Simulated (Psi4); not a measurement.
# H3PO (SMILES O=[PH3]) at PBE/aug-pcseg-0 (sweep point 1)

What is the vertical ionisation energy of H3PO at PBE/aug-pcseg-0 (sweep point 1)? The job is set up through a Python script.

The results are computed with Psi4 1.11.

### Step 1. The system as given

The species is H3PO (5 atoms), meant as a singlet with charge 0. SMILES: `O=[PH3]`. Geometry: relaxed at GFN2-xTB.

Bond lengths: O1–P2 1.453 Å, P2–H3 1.388 Å, P2–H4 1.387 Å, P2–H5 1.387 Å. Angles: O1–P2–H3 115.2°, O1–P2–H4 115.3°, O1–P2–H5 115.2°, H3–P2–H4 103.2°, H3–P2–H5 103.0°, H4–P2–H5 103.2°.

### Step 2. A single-point energy at PBE/aug-pcseg-0 (sweep point 1)

Contents of calc.py:

```python
import psi4

psi4.set_memory('1600 MB')
psi4.set_num_threads(1)
psi4.set_output_file('output.dat', False)

mol = psi4.geometry("""
O     -1.381960    -0.328270     0.532950
P     -0.058510    -0.014650     0.022530
H      0.807060     0.564860     0.939400
H      0.663660    -1.098320    -0.454890
H     -0.030250     0.876380    -1.039990
symmetry c1
""")

psi4.set_options({
    'puream': True,
    'scf_type': 'pk',
    'dft_radial_points': 99,
    'dft_spherical_points': 590,
})

e, wfn = psi4.energy('pbe/aug-pcseg-0', molecule=mol, return_wfn=True)
print(f'pbe/aug-pcseg-0 energy: {e:.10f} Eh')
```

Command:

```console
$ python calc.py
```

output.dat:

```text
[...]
  Running in c1 symmetry.
[...]
  Nuclear repulsion =   66.903001425581039
[...]
  Multiplicity = 1
[...]
  Nalpha       = 13
  Nbeta        = 13
[...]
    Number of basis functions: 39
[...]
   @RKS iter   1:  -417.09108680074178    3.90699e-01   2.32284e-02 ADIIS/DIIS
[...]
   @RKS iter   9:  -417.41519155808982   -7.53965e-09   1.56292e-07 DIIS
[...]
    Orbital Energies [Eh]
    ---------------------
    Doubly Occupied:
       1A    -76.371261     2A    -18.733497     3A     -6.340054
       4A     -4.650643     5A     -4.646216     6A     -4.646210
       7A     -0.944218     8A     -0.631128     9A     -0.445801
      10A     -0.445453    11A     -0.338725    12A     -0.243388
      13A     -0.243347
[...]
  @RKS Final Energy:  -417.41519155808982
   => Energetics <=
    Nuclear Repulsion Energy =             66.9030014255810386
    One-Electron Energy =                -708.0888565779481496
    Two-Electron Energy =                 256.4472356645124478
    DFT Exchange-Correlation Energy =     -32.6765720702351459
    Empirical Dispersion Energy =           0.0000000000000000
    VV10 Nonlocal Energy =                  0.0000000000000000
    Total Energy =                       -417.4151915580898162
[...]
 Multipole Moments:
 ------------------------------------------------------------------------------------
     Multipole            Electronic (a.u.)      Nuclear  (a.u.)        Total (a.u.)
 ------------------------------------------------------------------------------------
 L = 1.  Multiply by 2.5417464519 to convert [e a0] to [Debye]
 Dipole X            :         -0.5984466            2.2501042            1.6516576
 Dipole Y            :         -0.1462643            0.5367392            0.3904749
 Dipole Z            :          0.2303979           -0.8676454           -0.6372476
 Magnitude           :                                                    1.8128784
[...]
```

Standard output:

```text
pbe/aug-pcseg-0 energy: -417.4151915581 Eh
```

Run time: 6.3 s. Hardware: 1 thread of Intel Xeon Platinum 8488C (Sapphire Rapids), shared host; peak memory 0.51 GiB.

### Step 3. The doublet cation at the same level

Contents of h3op.py:

```python
import psi4

psi4.set_memory('1600 MB')
psi4.set_num_threads(1)
psi4.core.set_output_file('output.dat', False)

geom = psi4.geometry("""
1 2
O     -1.381960    -0.328270     0.532950
P     -0.058510    -0.014650     0.022530
H      0.807060     0.564860     0.939400
H      0.663660    -1.098320    -0.454890
H     -0.030250     0.876380    -1.039990
symmetry c1
""")

options = {'basis': 'aug-pcseg-0', 'reference': 'uks', 'puream': True, 'scf_type': 'pk', 'dft_radial_points': 99, 'dft_spherical_points': 590, 'maxiter': 150}
psi4.set_options(options)

e, wfn = psi4.energy('pbe', return_wfn=True)
print(f'pbe energy: {e:.10f} Eh')
for k, v in sorted(psi4.core.scalar_variables().items()):
    print(f'{k:45s} {v:18.10f}')
```

Command:

```console
$ python h3op.py
```

output.dat:

```text
[...]
  Running in c1 symmetry.
[...]
  Nuclear repulsion =   66.903001425581039
[...]
  Multiplicity = 2
[...]
  Nalpha       = 13
  Nbeta        = 12
[...]
    Number of basis functions: 39
[...]
   @UKS iter   1:  -416.87394032434588    6.07846e-01   1.53695e-02 DIIS/ADIIS
[...]
   @UKS iter  10:  -417.02232439009623   -5.72226e-09   4.56834e-07 DIIS
[...]
   @S^2 Observed:                7.528891054E-01
[...]
    Orbital Energies [Eh]
    ---------------------
    Alpha Occupied:
       1A    -76.651193     2A    -19.128615     3A     -6.625242
       4A     -4.937039     5A     -4.930601     6A     -4.929028
       7A     -1.318770     8A     -0.914560     9A     -0.752030
      10A     -0.723545    11A     -0.679842    12A     -0.622713
      13A     -0.572045
    Alpha Virtual:
      14A     -0.285850    15A     -0.248937    16A     -0.230173
      17A     -0.220556    18A     -0.130020    19A     -0.126492
      20A     -0.102251    21A     -0.077087    22A     -0.043690
      23A     -0.040508    24A     -0.037904    25A      0.023651
[...]
  @UKS Final Energy:  -417.02232439009623
   => Energetics <=
    Nuclear Repulsion Energy =             66.9030014255810386
    One-Electron Energy =                -700.0783528359355614
    Two-Electron Energy =                 248.5053158170003371
    DFT Exchange-Correlation Energy =     -32.3522887967419948
    Empirical Dispersion Energy =           0.0000000000000000
    VV10 Nonlocal Energy =                  0.0000000000000000
    Total Energy =                       -417.0223243900962302
[...]
 Multipole Moments:
 ------------------------------------------------------------------------------------
     Multipole            Electronic (a.u.)      Nuclear  (a.u.)        Total (a.u.)
 ------------------------------------------------------------------------------------
 L = 1.  Multiply by 2.5417464519 to convert [e a0] to [Debye]
 Dipole X            :         -0.5938462            2.2501042            1.6562580
 Dipole Y            :         -0.3039399            0.5367392            0.2327993
 Dipole Z            :          0.1950494           -0.8676454           -0.6725960
 Magnitude           :                                                    1.8027123
[...]
```

Standard output:

```text
pbe energy: -417.0223243901 Eh
CURRENT ENERGY                                   -417.0223243901
CURRENT REFERENCE ENERGY                         -417.0223243901
DD SOLVATION ENERGY                                 0.0000000000
DFT FUNCTIONAL TOTAL ENERGY                      -417.0223243901
DFT TOTAL ENERGY                                 -417.0223243901
DFT VV10 ENERGY                                     0.0000000000
DFT XC ENERGY                                     -32.3522887967
GRID ELECTRONS ALPHA                               13.0000000665
GRID ELECTRONS BETA                                12.0000001144
GRID ELECTRONS TOTAL                               25.0000001809
NUCLEAR REPULSION ENERGY                           66.9030014256
ONE-ELECTRON ENERGY                              -700.0783528359
PCM POLARIZATION ENERGY                             0.0000000000
PE ENERGY                                           0.0000000000
SCF ITERATION ENERGY                             -417.0223243901
SCF ITERATIONS                                     10.0000000000
SCF TOTAL ENERGY                                 -417.0223243901
TWO-ELECTRON ENERGY                               248.5053158170
XC GRID RADIAL POINTS                              99.0000000000
XC GRID SPHERICAL POINTS                          590.0000000000
XC GRID TOTAL POINTS                           282666.0000000000
```

Wall time 11 s (1 thread of Intel Xeon Platinum 8488C (Sapphire Rapids), shared host); peak memory 0.51 GiB.

### Step 4. Outcome

Level: PBE/aug-pcseg-0 (sweep point 1).

| quantity | value |
| --- | --- |
| singlet H3PO: total energy | -417.41519 Eh |
| singlet H3PO: dipole moment | 4.61 D |
| singlet H3PO: HOMO energy | -6.62 eV |
| singlet H3PO: LUMO energy | -1.16 eV |
| singlet H3PO: HOMO–LUMO gap | 5.46 eV |
| doublet cation: total energy | -417.02232 Eh |
| doublet cation: HOMO energy (highest over α and β) | -15.09 eV |
| doublet cation: LUMO energy (lowest over α and β) | -14.77 eV |
| doublet cation: ⟨S²⟩ | 0.753 |
| vertical ionisation energy (to the doublet cation) | 10.690 eV |

**Reading.** Removing an electron at fixed nuclei costs 10.69 eV (247 kcal/mol). The negative HOMO energy of the first species, 6.62 eV, lies 4.07 eV below that difference.
